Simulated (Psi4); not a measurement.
# A workflow on AlH2SF (SMILES [F][AlH][SH]), part 2 of 2

Psi4 1.11.

## (4) The excited states at TD-PBE0/def2-SVP (density fitting, save jk yes) (run 3)

input.dat

```
memory 1600 MB

molecule {
  0 1
  F     -1.185116    -1.588797     0.908737
  Al    -0.543874    -0.318085     0.048344
  S      1.484501     0.273787     0.554925
  H     -1.409042     0.381641    -1.064382
  H      1.486465     1.259191    -0.371967
  units angstrom
  symmetry c1
}

set {
  basis   def2-SVP
  save_jk true
}

from psi4.driver.procrouting.response.scf_response import tdscf_excitations
result, w = energy("pbe0", return_wfn=True)
states = tdscf_excitations(w, states=6, tda=False)
```

On the command line:

```
psi4 -n 1 input.dat output.dat
```

output.dat:

```text
Psi4 1.11 release

   => Loading Basis Set <=

    Name: DEF2-SVP
    Role: ORBITAL
    Keyword: BASIS

         ---------------------------------------------------------
                                   SCF
                              RKS Reference
                        1 Threads,   1525 MiB Core
         ---------------------------------------------------------

  ==> Geometry <==

    Molecular point group: c1
    Full point group: C1

    Geometry (in Angstrom), charge = 0, multiplicity = 1:

       Center              X                  Y                   Z               Mass
    ------------   -----------------  -----------------  -----------------  -----------------
         F           -1.314552465184    -1.234155904093     0.472767518903    18.998403162730
         AL          -0.673310465184     0.036556095907    -0.387625481097    26.981538530000
         S            1.355064534816     0.628428095907     0.118955518903    31.972071174400
         H           -1.538478465184     0.736282095907    -1.500351481097     1.007825032230
         H            1.357028534816     1.613832095907    -0.807936481097     1.007825032230

  Running in c1 symmetry.

  Rotational constants: A =      0.78554  B =      0.11788  C =      0.10250 [cm^-1]
  Rotational constants: A =  23549.89001  B =   3534.09391  C =   3072.94241 [MHz]
  Nuclear repulsion =  130.009930831500441

  Charge       = 0
  Multiplicity = 1
  Electrons    = 40
  Nalpha       = 20
  Nbeta        = 20

  ==> Algorithm <==

  SCF Algorithm Type is DF.
  DIIS enabled.
  MOM disabled.
  Fractional occupation disabled.
  Guess Type is SAD.
  Energy threshold   = 1.00e-06
  Density threshold  = 1.00e-06
  Integral threshold = 1.00e-12

  ==> Primary Basis <==

  Basis Set: DEF2-SVP
    Blend: DEF2-SVP
    Number of shells: 28
    Number of basis functions: 60
    Number of Cartesian functions: 63
    Spherical Harmonics?: true
    Max angular momentum: 2

  ==> DFT Potential <==

   => LibXC <=

    Version 7.1.2

   => Composite Functional: PBE0 <=

    PBE0 Hyb-GGA Exchange-Correlation Functional

    Deriv               =              1
    GGA                 =           TRUE
    Meta                =          FALSE

    Exchange Hybrid     =           TRUE
    MP2 Hybrid          =          FALSE

   => Exchange Functionals <=

    0.7500   Perdew, Burke & Ernzerhof

   => Exact (HF) Exchange <=

    0.2500               HF

   => Correlation Functionals <=

    1.0000   Perdew, Burke & Ernzerhof

   => LibXC Density Thresholds  <==

    XC_HYB_GGA_XC_PBEH:  1.00E-15

   => Molecular Quadrature <=

    Radial Scheme          =       TREUTLER
    Pruning Scheme         =           NONE
    Nuclear Scheme         =       TREUTLER

    Blocking Scheme        =         OCTREE
    BS radius alpha        =              1
    Pruning alpha          =              1
    Radial Points          =             75
    Spherical Points       =            302
    Total Points           =         108910
    Total Blocks           =            867
    Max Points             =            256
    Max Functions          =             59
    Weights Tolerance      =       1.00E-15

   => Loading Basis Set <=

    Name: (DEF2-SVP AUX)
    Role: JKFIT
    Keyword: DF_BASIS_SCF

  ==> Integral Setup <==

  DFHelper Memory: AOs need 0.011 GiB; user supplied 0.972 GiB.
  SCF_SUBTYPE=INCORE selected. In-core MEM_DF algorithm will be used.
  Using in-core AOs.

  ==> MemDFJK: Density-Fitted J/K Matrices <==

    J tasked:                   Yes
    K tasked:                   Yes
    wK tasked:                   No
    Memory [MiB]:               995
    Algorithm:                 Core
    Schwarz Cutoff:           1E-12
    Mask sparsity (%):       3.2778
    Fitting Condition:        1E-10

   => Auxiliary Basis Set <=

  Basis Set: (DEF2-SVP AUX)
    Blend: DEF2-UNIVERSAL-JKFIT
    Number of shells: 113
    Number of basis functions: 369
    Number of Cartesian functions: 443
    Spherical Harmonics?: true
    Max angular momentum: 4

  Cached 100.0% of DFT collocation blocks in 0.146 [GiB].

  Minimum eigenvalue in the overlap matrix is 2.7172984271E-02.
  Reciprocal condition number of the overlap matrix is 6.9716210347E-03.
    Using symmetric orthogonalization.

  ==> Pre-Iterations <==

  SCF Guess: Superposition of Atomic Densities via on-the-fly atomic UHF (no occupation information).

   -------------------------
    Irrep   Nso     Nmo
   -------------------------
     A         60      60
   -------------------------
    Total      60      60
   -------------------------

  ==> Iterations <==

                           Total Energy        Delta E     RMS |[F,P]|

   @DF-RKS iter SAD:  -740.58724469846811   -7.40587e+02   0.00000e+00
   @DF-RKS iter   1:  -741.04705161604829   -4.59807e-01   8.15895e-03 DIIS/ADIIS
   @DF-RKS iter   2:  -740.95636826465443    9.06834e-02   1.21905e-02 DIIS/ADIIS
   @DF-RKS iter   3:  -741.14063787402210   -1.84270e-01   1.24478e-03 DIIS/ADIIS
   @DF-RKS iter   4:  -741.14327090053314   -2.63303e-03   2.74323e-04 DIIS/ADIIS
   @DF-RKS iter   5:  -741.14342690136903   -1.56001e-04   7.21576e-05 DIIS
   @DF-RKS iter   6:  -741.14344012568813   -1.32243e-05   1.38156e-05 DIIS
   @DF-RKS iter   7:  -741.14344052954095   -4.03853e-07   2.46807e-06 DIIS
   @DF-RKS iter   8:  -741.14344054248659   -1.29456e-08   6.49350e-07 DIIS
  Energy and wave function converged.

  ==> Post-Iterations <==

   Electrons on quadrature grid:
      Ntotal   =   39.9999696824 ; deviation = -3.032e-05

    Orbital Energies [Eh]
    ---------------------

    Doubly Occupied:

       1A    -89.009370     2A    -56.186315     3A    -24.734147
       4A     -8.011274     5A     -5.952642     6A     -5.948805
       7A     -5.945652     8A     -4.220333     9A     -2.756470
      10A     -2.751803    11A     -2.749511    12A     -1.148633
      13A     -0.750804    14A     -0.479823    15A     -0.436661
      16A     -0.419089    17A     -0.412091    18A     -0.390149
      19A     -0.325495    20A     -0.292711

    Virtual:

      21A     -0.030835    22A     -0.002273    23A      0.027301
      24A      0.045202    25A      0.119642    26A      0.149007
      27A      0.267437    28A      0.300513    29A      0.337984
      30A      0.383501    31A      0.387705    32A      0.450026
      33A      0.458651    34A      0.496495    35A      0.532274
      36A      0.631152    37A      0.640558    38A      0.678044
      39A      0.711314    40A      0.771023    41A      0.837228
      42A      0.837856    43A      0.911998    44A      1.045820
      45A      1.132665    46A      1.285418    47A      1.292464
      48A      1.350074    49A      1.541271    50A      1.549498
      51A      1.586025    52A      1.619228    53A      1.737646
      54A      2.054636    55A      2.189449    56A      3.107266
      57A      3.110396    58A      3.169312    59A      3.199865
      60A      3.483226

    Final Occupation by Irrep:
              A
    DOCC [    20 ]
    NA   [    20 ]
    NB   [    20 ]

  @DF-RKS Final Energy:  -741.14344054248659

   => Energetics <=

    Nuclear Repulsion Energy =            130.0099308315004407
    One-Electron Energy =               -1286.8625206483511647
    Two-Electron Energy =                 457.4745413017195688
    DFT Exchange-Correlation Energy =     -41.7653920273554959
    Empirical Dispersion Energy =           0.0000000000000000
    VV10 Nonlocal Energy =                  0.0000000000000000
    Total Energy =                       -741.1434405424865872

Computation Completed

Properties will be evaluated at   0.000000,   0.000000,   0.000000 [a0]

Properties computed using the SCF density matrix

 Multipole Moments:

 ------------------------------------------------------------------------------------
     Multipole            Electronic (a.u.)      Nuclear  (a.u.)        Total (a.u.)
 ------------------------------------------------------------------------------------

 L = 1.  Multiply by 2.5417464519 to convert [e a0] to [Debye]
 Dipole X            :         -1.7154379            1.7301848            0.0147470
 Dipole Y            :         -2.7423968            3.3500873            0.6076904
 Dipole Z            :          1.6826809           -2.2473062           -0.5646253
 Magnitude           :                                                    0.8296426

 ------------------------------------------------------------------------------------

	total time  =          4 seconds =       0.07 minutes

******************************************************************************************
**********                               WARNING                                **********
**********       The names of excited state variables changed between 1.5       **********
**********     and 1.6. For a quick solution, remove the symmetry specifier     **********
**********   from the variable name. For full details, see 'Notes on Psivars'   **********
**********                        in the documentation.                         **********
******************************************************************************************

         ---------------------------------------------------------
                         TDSCF excitation energies
         ---------------------------------------------------------

  ==> Options <==

     Residual threshold  : 1.0000e-04
     Initial guess       : denominators
     Reference           : RHF
     Solver type         : RPA (Hamiltonian)

  ==> Requested Excitations <==

      6 singlet states with A symmetry

  ==> Seeking the lowest 6 singlet states with A symmetry

                        Generalized Hamiltonian Solver

  ==> Options <==

    Max number of iterations        = 60
    Eigenvector tolerance           = 1.0000e-04
    Max number of expansion vectors = 1200

  => Iterations <=
                              Max[D[value]]     Max[|R|]   # vectors
  HamiltonianSolver iter   1:   2.90835e-01  1.21028e-01     24
  HamiltonianSolver iter   2:   5.67413e-03  3.46315e-02     36
  HamiltonianSolver iter   3:   2.67546e-04  1.04479e-02     48
  HamiltonianSolver iter   4:   1.47321e-05  3.62394e-03     60
  HamiltonianSolver iter   5:   1.16513e-06  1.16773e-03     72
  HamiltonianSolver iter   6:   1.04556e-07  3.66093e-04     80
  HamiltonianSolver iter   7:   9.85824e-09  1.18382e-04     82
  HamiltonianSolver iter   8:   9.74683e-10  6.85941e-05     84      Converged

******************************************************************************************
**********                               WARNING                                **********
**********  Length-gauge rotatory strengths are **NOT** gauge-origin invariant  **********
******************************************************************************************

                                    Excitation Energy         Total Energy        Oscillator Strength             Rotatory Strength
     #   Sym: GS->ES (Trans)        au              eV              au          au (length)    au (velocity)    au (length)    au (velocity)
    ---- -------------------- --------------- --------------- --------------- --------------- --------------- --------------- ---------------
     1        A->A (1 A)       0.22714         6.18069        -740.91630       0.0635          0.0277          0.0000          0.0000
     2        A->A (1 A)       0.23815         6.48051        -740.90529       0.0392          0.0424          0.0000          0.0000
     3        A->A (1 A)       0.24207         6.58702        -740.90137       0.0233          0.0203         -0.0001         -0.0001
     4        A->A (1 A)       0.25508         6.94117        -740.88836       0.0003          0.0008          0.0000         -0.0000
     5        A->A (1 A)       0.28633         7.79156        -740.85711       0.0060          0.0235          0.0002          0.0003
     6        A->A (1 A)       0.28644         7.79437        -740.85700       0.0945          0.1121         -0.0002         -0.0002

Contributing excitations and de-excitations
Only contributions with abs(coeff) > 1.00e-01 will be printed:

Excited State    1 (1 A):   0.22714 au   200.60 nm f = 0.0635
  Sums of squares: Xssq =  1.003645e+00; Yssq =  3.644622e-03; Xssq - Yssq =  1.000000e+00
     19a  ->  22a    -0.189095 ( 3.576%)
     20a  ->  21a    -0.967198 (93.547%)

Excited State    2 (1 A):   0.23815 au   191.32 nm f = 0.0392
  Sums of squares: Xssq =  1.000264e+00; Yssq =  2.640377e-04; Xssq - Yssq =  1.000000e+00
     19a  ->  21a    -0.428992 (18.403%)
     20a  ->  22a     0.889853 (79.184%)
     20a  ->  23a    -0.120614 ( 1.455%)

Excited State    3 (1 A):   0.24207 au   188.22 nm f = 0.0233
  Sums of squares: Xssq =  1.000975e+00; Yssq =  9.754662e-04; Xssq - Yssq =  1.000000e+00
     19a  ->  21a     0.896603 (80.390%)
     20a  ->  22a     0.434710 (18.897%)

Excited State    4 (1 A):   0.25508 au   178.62 nm f = 0.0003
  Sums of squares: Xssq =  1.000727e+00; Yssq =  7.274221e-04; Xssq - Yssq =  1.000000e+00
     20a  ->  23a     0.983116 (96.652%)

Excited State    5 (1 A):   0.28633 au   159.13 nm f = 0.0060
  Sums of squares: Xssq =  1.000062e+00; Yssq =  6.183484e-05; Xssq - Yssq =  1.000000e+00
     18a  ->  21a     0.110415 ( 1.219%)
     20a  ->  24a    -0.982285 (96.488%)

Excited State    6 (1 A):   0.28644 au   159.07 nm f = 0.0945
  Sums of squares: Xssq =  1.002127e+00; Yssq =  2.127202e-03; Xssq - Yssq =  1.000000e+00
     19a  ->  22a    -0.853290 (72.810%)
     19a  ->  23a     0.457165 (20.900%)
     19a  ->  24a    -0.188239 ( 3.543%)
     20a  ->  21a     0.108700 ( 1.182%)

******************************************************************************************
**********                               WARNING                                **********
**********       The names of excited state variables changed between 1.5       **********
**********     and 1.6. For a quick solution, remove the symmetry specifier     **********
**********   from the variable name. For full details, see 'Notes on Psivars'   **********
**********                        in the documentation.                         **********
******************************************************************************************

    Psi4 run time: 0:00:16.98
```

Run time: 19 s. Hardware: 1 thread of Intel Xeon Platinum 8259CL at 2.50GHz (Skylake/Cascade Lake), shared host; peak memory 0.37 GiB.

The roots found:

```csv
excited state,energy (eV),strength,label
1,6.181,0.0635,A 1
2,6.481,0.0392,A 1
3,6.587,0.0233,A 1
4,6.941,0.0003,A 1
5,7.792,0.0060,A 1
6,7.794,0.0945,A 1
```

## (5) Summary of results

This closing draws on all 2 parts.

| quantity | value |
| --- | --- |
| run 1, PBE0/def2-SVP: total energy at the end | -741.14344 Eh |
| run 1, PBE0/def2-SVP: dipole moment | 2.11 D |
| run 1, PBE0/def2-SVP: HOMO energy | -7.97 eV |
| run 1, PBE0/def2-SVP: LUMO energy | -0.84 eV |
| run 1, PBE0/def2-SVP: HOMO–LUMO gap | 7.13 eV |
| run 2, PBE0/def2-SVP: lowest harmonic wavenumber | 190 cm⁻¹ |
| run 2, PBE0/def2-SVP: highest harmonic wavenumber | 2708 cm⁻¹ |
| run 2, PBE0/def2-SVP: zero-point energy | 49.8 kJ/mol |
| run 2, PBE0/def2-SVP: ideal-gas entropy at 298.15 K (symmetry number 1 as used) | 69.8 cal/(mol K) |
| run 3, TD-PBE0/def2-SVP: ground-state or mean-field energy | -741.14344 Eh |
| run 3, TD-PBE0/def2-SVP: dipole moment (PBE0 Kohn–Sham density) | 2.11 D |
| run 3, TD-PBE0/def2-SVP: HOMO energy (PBE0 Kohn–Sham orbitals) | -7.97 eV |
| run 3, TD-PBE0/def2-SVP: LUMO energy (PBE0 Kohn–Sham orbitals) | -0.84 eV |
| run 3, TD-PBE0/def2-SVP: HOMO–LUMO gap (PBE0 Kohn–Sham orbitals) | 7.13 eV |
| run 3, TD-PBE0/def2-SVP: lowest excitation energy | 6.18 eV |

In words: The optimisation (run 1, PBE0/def2-SVP) took 8 steps and changed the energy by -0.293 eV. All 9 modes (run 2, PBE0/def2-SVP) are real, so the shape is a minimum at this level. The basis has no diffuse functions, so Rydberg states are missing or pushed up, and the true lowest state may lie lower.
